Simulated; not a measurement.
Counterpoise correction, worked out

The pair of H$_{2}$O (SMILES O, atoms 1–3) and C$_{5}$H$_{12}$ (SMILES CC(C)(C)C, atoms 4–20), both closed shells, in one local arrangement (a lower one may exist), relaxed at PBE0-D4/def2-TZVP:

O1  (-1.047, 0.207, -3.290)
H2  (-1.012, -0.749, -3.370)
H3  (-0.176, 0.510, -3.559)
C4  (0.628, -0.107, 2.043)
C5  (0.133, 0.002, 0.604)
C6  (1.083, -0.756, -0.319)
C7  (0.084, 1.469, 0.186)
C8  (-1.266, -0.600, 0.494)
H9  (0.672, -1.151, 2.367)
H10  (1.630, 0.319, 2.147)
H11  (-0.036, 0.428, 2.727)
H12  (0.743, -0.688, -1.356)
H13  (1.136, -1.815, -0.048)
H14  (2.096, -0.345, -0.266)
H15  (-0.287, 1.566, -0.838)
H16  (1.076, 1.926, 0.239)
H17  (-0.583, 2.039, 0.839)
H18  (-1.644, -0.513, -0.528)
H19  (-1.967, -0.083, 1.155)
H20  (-1.262, -1.658, 0.772)
(Å)

Computed with an electronic-structure code (basis: def2-TZVPPD); correlated methods freeze the cores.

CCSD(T) total energies in eV:

| system | geometry | basis functions | energy |
| --- | --- | --- | --- |
| pair | pair | all | -7449.10405 |
| H$_{2}$O | as in the pair | all (partner as ghosts) | -2077.34665 |
| C$_{5}$H$_{12}$ | as in the pair | all (partner as ghosts) | -5371.71937 |
| H$_{2}$O | as in the pair | its own | -2077.33574 |
| C$_{5}$H$_{12}$ | as in the pair | its own | -5371.71440 |
| H$_{2}$O | free (PBE0-D4 minimum) | its own | -2077.33568 |
| C$_{5}$H$_{12}$ | free (PBE0-D4 minimum) | its own | -5371.71517 |

Task: Work out the interaction energy with and without the counterpoise correction, the superposition error, and the binding energy from the relaxed fragments.

Result: Without correction: -7449.10405 − (-2077.33574) − (-5371.71440) = -0.05391 eV.
With correction (each fragment in the whole basis): -7449.10405 − (-2077.34665) − (-5371.71937) = -0.03803 eV = -0.88 kcal/mol.
The superposition error is the difference, 0.01588 eV, 29 % of the uncorrected value: each fragment borrows its partner's functions.
Deformation from the free shapes: -0.00006 eV for H$_{2}$O and 0.00077 eV for C$_{5}$H$_{12}$ (a small negative value is possible, since the free shapes are minima of another method).
Binding energy from relaxed fragments: -0.03803 + (-0.00006) + 0.00077 = -0.03732 eV = -0.86 kcal/mol (electronic, without zero-point energy; negative means bound). For comparison, the corrected interaction energy by CCSD(T) at an estimated basis limit (MP2 extrapolated from triple and quadruple zeta, plus CCSD(T) − MP2 in triple zeta) is -0.044 eV; triple zeta with the correction binds less.

T1 diagnostic: at most 0.011.

For scale, one of the runs: CCSD(T)/def2-TZVPPD, 463 basis functions (an equivalent command: `dft run in.yaml --threads 2 --backend cuda`). The run took 2.6 min on 2 CPU threads and a share of one NVIDIA H100 (shared host), with 2.6 GiB of host memory at its peak.
